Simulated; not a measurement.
# CH5AlCl (charge -1): harmonic frequencies at the relaxed geometry

A script is to give harmonic frequencies at the relaxed geometry; the system is CH5AlCl (charge -1). SMILES: [AlH3-][CH2]Cl.

Program: an electronic-structure code, driven from Python. Level of theory: B3LYP/def2-SVP. These are calculated values, not measurements.

### 1 Starting point

Bond lengths: Al1–C2 1.991 Å, C2–Cl3 1.778 Å, Al1–H4 1.597 Å, Al1–H5 1.597 Å, Al1–H6 1.597 Å, C2–H7 1.109 Å, C2–H8 1.109 Å. Angles: Al1–C2–Cl3 109.4°, Al1–C2–H7 109.4°, Al1–C2–H8 109.4°, Cl3–C2–H7 109.5°, Cl3–C2–H8 109.5°, H7–C2–H8 109.5°, C2–Al1–H4 109.4°, C2–Al1–H5 109.4°, C2–Al1–H6 109.4°, H4–Al1–H5 109.6°, H4–Al1–H6 109.5°, H5–Al1–H6 109.6°.

The script holds or builds the structure itself.

### 2 The script

Input file ch5alcl.py:

```python
"""Harmonic frequencies of CH5AlCl(-) at its relaxed geometry."""

import itertools

import dft as az
from ase import Atoms
from ase.data import atomic_numbers, covalent_radii
from ase.thermochemistry import IdealGasThermo
import numpy as np

config = {
    "basis_set": "def2-SVP",
    "functional": "b3lyp",
    "net_charge": -1,
}

geometry_ang = [
    ("Al", (0.9581, 0.1255, 0.006)),
    ("C", (-0.9883, -0.291, -0.0353)),
    ("Cl", (-1.9175, 1.1976, 0.2493)),
    ("H", (1.34, 0.7296, 1.434)),
    ("H", (1.7917, -1.2121, -0.2498)),
    ("H", (1.2954, 1.1926, -1.133)),
    ("H", (-1.2242, -1.0319, 0.7559)),
    ("H", (-1.2552, -0.7103, -1.0271)),
]
ch5alcl = az.Crystal.molecule()
for symbol, xyz in geometry_ang:
    ch5alcl = ch5alcl.atom(symbol, xyz)

setup = (
    ch5alcl.calculation()
    .basis(gaussian=config["basis_set"])
    .functional(config["functional"])
    .charge(config["net_charge"])
)
symbols = [site.symbol for site in ch5alcl.cartesian_sites]
start = np.array([site.position_ang for site in ch5alcl.cartesian_sites], dtype=float)
rep = setup.relax(force_tolerance=0.003, max_steps=100).run().report
end = np.array(rep["positions_ang"])

# pairs closer than 1.2 times the sum of covalent radii, before or after
radius = [covalent_radii[atomic_numbers[s]] for s in symbols]
span = lambda where, i, j: np.linalg.norm(where[i] - where[j])
bonded = [(i, j) for i, j in itertools.combinations(range(len(symbols)), 2) if min(span(start, i, j), span(end, i, j)) < 1.2 * (radius[i] + radius[j])]
print("pair        before    after (A)")
for i, j in bonded:
    print(f"{symbols[i]}{i}-{symbols[j]}{j}".ljust(10), f"{span(start, i, j):8.4f} {span(end, i, j):8.4f}")

# frequencies need a stationary point, so they are taken at the relaxed geometry
minimum = az.Crystal.molecule()
for symbol, place in zip(symbols, end):
    minimum = minimum.atom(symbol, place.tolist())
vibrating = (
    minimum.calculation()
    .basis(gaussian=config["basis_set"])
    .functional(config["functional"])
    .charge(config["net_charge"])
    .phonons(temperatures=(100, 500, 100))
)
vib = vibrating.run().report["vibrations"]
sums = vib["harmonic_sums"]
modes = [m["omega_inv_cm"] for m in sums["modes_at_gamma"] if m["rigid_motion"] == "no"]
for number, w in enumerate(modes, start=1):
    print(f"mode {number:2d} {w:9.1f} 1/cm {w / 8065.544 * 1000:8.2f} meV")
print("imaginary modes:", sum(w < 0 for w in modes), " zero-point energy:", round(sums["zero_point_energy_ev"], 4), "eV")
# rigid rotor and ideal gas, symmetry number taken as one
gas = IdealGasThermo(vib_energies=[w / 8065.544 for w in modes if w > 0], geometry="linear" if len(modes) == 3 * len(symbols) - 5 else "nonlinear",
                     atoms=Atoms(symbols, positions=end), symmetrynumber=1, spin=0.0)
print(f"H(298 K) - E = {gas.get_enthalpy(298.15, verbose=False):.4f} eV")
print(f"S(298 K, 1 bar) = {96485.33 * gas.get_entropy(298.15, 1e5, verbose=False):.1f} J/(mol K) with symmetry number 1")
```

### 3 The input behind the calls

The engine receives this input (first run):

```yaml
crystal:
  periodic: [false, false, false]
  atoms:
    - { symbol: Al, position_ang: [0.9581, 0.1255, 0.006] }
    - { symbol: C, position_ang: [-0.9883, -0.291, -0.0353] }
    - { symbol: Cl, position_ang: [-1.9175, 1.1976, 0.2493] }
    - { symbol: H, position_ang: [1.34, 0.7296, 1.434] }
    - { symbol: H, position_ang: [1.7917, -1.2121, -0.2498] }
    - { symbol: H, position_ang: [1.2954, 1.1926, -1.133] }
    - { symbol: H, position_ang: [-1.2242, -1.0319, 0.7559] }
    - { symbol: H, position_ang: [-1.2552, -0.7103, -1.0271] }
basis:
  gaussian:
    orbitals: def2-SVP
hamiltonian:
  xc: b3lyp
total_charge: -1.0
relax:
  f_tol: 0.003
  max_steps: 100
```

### 4 Running it

Started as:

```sh
> python ch5alcl.py
```

The log of the run:

```text
pair        before    after (A)
Al0-C1       1.9909   2.0493
Al0-H3       1.5969   1.6355
Al0-H4       1.5967   1.6476
Al0-H5       1.5968   1.6355
C1-Cl2       1.7777   1.8599
C1-H6        1.1093   1.1035
C1-H7        1.1094   1.1035
mode  1     131.6 1/cm    16.31 meV
mode  2     155.4 1/cm    19.27 meV
mode  3     392.2 1/cm    48.62 meV
mode  4     435.0 1/cm    53.94 meV
mode  5     580.6 1/cm    71.99 meV
mode  6     652.3 1/cm    80.87 meV
mode  7     679.0 1/cm    84.18 meV
mode  8     783.4 1/cm    97.13 meV
mode  9     784.4 1/cm    97.26 meV
mode 10     794.1 1/cm    98.46 meV
mode 11    1081.4 1/cm   134.07 meV
mode 12    1123.6 1/cm   139.31 meV
mode 13    1404.2 1/cm   174.10 meV
mode 14    1662.9 1/cm   206.18 meV
mode 15    1699.5 1/cm   210.72 meV
mode 16    1742.4 1/cm   216.03 meV
mode 17    3022.6 1/cm   374.76 meV
mode 18    3085.8 1/cm   382.58 meV
imaginary modes: 0  zero-point energy: 1.2529 eV
H(298 K) - E = 1.4275 eV
S(298 K, 1 bar) = 308.2 J/(mol K) with symmetry number 1
```

Run time: 66 s. Hardware: 1 thread of Arm Neoverse V1, shared host; peak memory 0.28 GiB.

### 5 Inputs of later runs

The engine's inputs for the other runs:

Run 2, against run 1:

```diff
@@ -4,8 +4,8 @@
-    - { symbol: Al, position_ang: [0.9581, 0.1255, 0.006] }
-    - { symbol: C, position_ang: [-0.9883, -0.291, -0.0353] }
-    - { symbol: Cl, position_ang: [-1.9175, 1.1976, 0.2493] }
-    - { symbol: H, position_ang: [1.34, 0.7296, 1.434] }
-    - { symbol: H, position_ang: [1.7917, -1.2121, -0.2498] }
-    - { symbol: H, position_ang: [1.2954, 1.1926, -1.133] }
-    - { symbol: H, position_ang: [-1.2242, -1.0319, 0.7559] }
-    - { symbol: H, position_ang: [-1.2552, -0.7103, -1.0271] }
+    - { symbol: Al, position_ang: [1.0296434515189208, 0.16214312272627085, 0.011363182639887458] }
+    - { symbol: C, position_ang: [-0.9686056955017267, -0.29010344164543334, -0.035504876333612705] }
+    - { symbol: Cl, position_ang: [-2.1057225595177553, 1.1547741500724504, 0.24487389483674243] }
+    - { symbol: H, position_ang: [1.4349650395003106, 0.7482237272650747, 1.483456225725194] }
+    - { symbol: H, position_ang: [1.7814184194502818, -1.2783632532601186, -0.2615340908182188] }
+    - { symbol: H, position_ang: [1.3887709469750324, 1.2279452538632896, -1.176040383480429] }
+    - { symbol: H, position_ang: [-1.2651046829836277, -1.0194359473927264, 0.7377745829575216] }
+    - { symbol: H, position_ang: [-1.295364919441435, -0.7051836116288073, -1.0043885355270854] }
@@ -18,3 +18,5 @@
-relax:
-  f_tol: 0.003
-  max_steps: 100
+phonons:
+  temperatures:
+    t_min: 100.0
+    t_max: 500.0
+    t_step: 100.0
```

### 6 The runs side by side

From the records of these 2 runs:

```
run  kind of run  energy from run 1 (eV)  SCF cycles in all  CPU time (s)
  1   relaxation                  0.0000                 59            20
  2      phonons                  0.0000                170            45
```

### 7 The relaxation of run 1, step by step

The steps of the relaxation:

| step | energy from step 1 (eV) | largest force component (eV/Å) |
| --- | --- | --- |
| 1 | 0.0000 | 1.1219 |
| 2 | -0.1416 | 0.7425 |
| 3 | -0.1570 | 0.2943 |
| 4 | -0.1616 | 0.1588 |
| 5 | -0.1643 | 0.0193 |
| 6 | -0.1644 | 0.0054 |
| 7 | -0.1644 | 0.0015 |

Step 1 is the start.

Before: Bond lengths: Al1–C2 1.991 Å, C2–Cl3 1.778 Å, Al1–H4 1.597 Å, Al1–H5 1.597 Å, Al1–H6 1.597 Å, C2–H7 1.109 Å, C2–H8 1.109 Å. Angles: Al1–C2–Cl3 109.4°, Al1–C2–H7 109.4°, Al1–C2–H8 109.4°, Cl3–C2–H7 109.5°, Cl3–C2–H8 109.5°, H7–C2–H8 109.5°, C2–Al1–H4 109.4°, C2–Al1–H5 109.4°, C2–Al1–H6 109.4°, H4–Al1–H5 109.6°, H4–Al1–H6 109.5°, H5–Al1–H6 109.6°.

After: Bond lengths: Al1–C2 2.049 Å, C2–Cl3 1.860 Å, Al1–H4 1.635 Å, Al1–H5 1.648 Å, Al1–H6 1.635 Å, C2–H7 1.104 Å, C2–H8 1.104 Å. Angles: Al1–C2–Cl3 114.9°, Al1–C2–H7 113.1°, Al1–C2–H8 113.1°, Cl3–C2–H7 104.1°, Cl3–C2–H8 104.1°, H7–C2–H8 106.7°, C2–Al1–H4 110.0°, C2–Al1–H5 104.4°, C2–Al1–H6 110.0°, H4–Al1–H5 110.4°, H4–Al1–H6 111.4°, H5–Al1–H6 110.4°.

### 8 Vibrations

Frequencies (cm⁻¹; negative: imaginary): 132, 155, 392, 435, 581, 652, 679, 783, 784, 794, 1081, 1124, 1404, 1663, 1700, 1742, 3023, 3086.

### 9 Results

| quantity | value |
| --- | --- |
| runs compared | 2 |
| moves of the relaxation of run 1 | 6 |
| energy gained in run 1 | 0.164 eV |
| last largest force component of run 1 | 0.0015 eV/Å |
| highest frequency | 3086 cm⁻¹ |
| imaginary modes | 0 |
| zero-point energy | 1.253 eV |

Run 1: The relaxation took 6 moves; the largest shift is 0.193 Å, of atom 3 (Cl). All frequencies are real, so the geometry is a minimum. The values are harmonic; measured fundamentals also hold anharmonic shifts, mostly downward for stretches. What to keep in mind:
- The frequencies are harmonic and unscaled, in a modest basis.
- b3lyp holds the VWN-RPA fit, as in Gaussian; the form of ORCA and Turbomole is b3lyp5.
- The entropy takes a symmetry number of 1; a symmetric molecule's is lower by R ln(sigma).
- Anions want diffuse functions, which this basis lacks.
